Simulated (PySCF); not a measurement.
Isomers of C3H4ClF. Level of theory: PySCF 2.14.0, PBE0-D3(BJ)/def2-SVP geometry optimisation, gas phase. One conformer each; no zero-point energy, no entropy. No frequencies were run at this level. Point groups hold within 0.08 Å.

Question: Rank from lowest to highest electronic energy at this level (kcal/mol).
A. `C/C(F)=C/Cl`
B. `C/C(F)=C\Cl`

Answer: B (0.0), A (0.5).

Neighbours under 2.5 kcal/mol apart (C/C(F)=C\Cl and C/C(F)=C/Cl) can change places with a better method, another conformer or zero-point energy. C/C(F)=C\Cl and C/C(F)=C/Cl are stereoisomers, 0.5 kcal/mol apart in the conformers taken.

| SMILES | E (Eh) | E rel (kcal/mol) | dipole (D) | point group | A, B, C (MHz) |
| --- | --- | --- | --- | --- | --- |
| C/C(F)=C\Cl | -676.05523 | 0.0 | 0.90 | Cs | 9035, 2253, 1824 |
| C/C(F)=C/Cl | -676.05450 | 0.5 | 2.60 | Cs | 9997, 2282, 1880 |

Timing: of two timed runs behind this (PBE0-D3(BJ)/def2-SVP geometry optimisation; inputs of 9 atoms), the shorter took 26 s of wall time and the longer 33 s, on one thread of Arm Neoverse V1. The hosts were shared with other jobs, which can slow a run.
